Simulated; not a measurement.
Breaking the Si1–H2 bond in SiH (multiplicity 2 held). Energies count from the point at 1.530 Å.


R- and RO- levels are restricted; in cc, def2 and unpolarised 6-31G sets they are followed outwards from rest. Unrestricted levels (U-) break spin symmetry where that is lower. Curves can end on different states.

Frozen-core correlation.

Programs: an electronic-structure code (Gaussian basis) for Hartree–Fock, density functionals and correlated methods.

One of these levels gives 6.534 eV for the energy at R = 6.118 Å. Name it.
A) RO-SCS-MP2/cc-pV(T+d)Z
B) U-PBE/cc-pV(T+d)Z
C) RO-wB97X-V/cc-pV(T+d)Z
D) U-HF/cc-pV(T+d)Z

C, RO-wB97X-V/cc-pV(T+d)Z. The others give 2.269 (U-HF/cc-pV(T+d)Z), 3.120 (U-PBE/cc-pV(T+d)Z), 3.482 (RO-SCS-MP2/cc-pV(T+d)Z)

Doubts at one or more of the structures used: a spin-contaminated determinant (U-HF/cc-pV(T+d)Z, U-PBE/cc-pV(T+d)Z); a restricted determinant that unrestricted orbitals would lower (RO-wB97X-V/cc-pV(T+d)Z, RO-SCS-MP2/cc-pV(T+d)Z).

The program is an electronic-structure code.
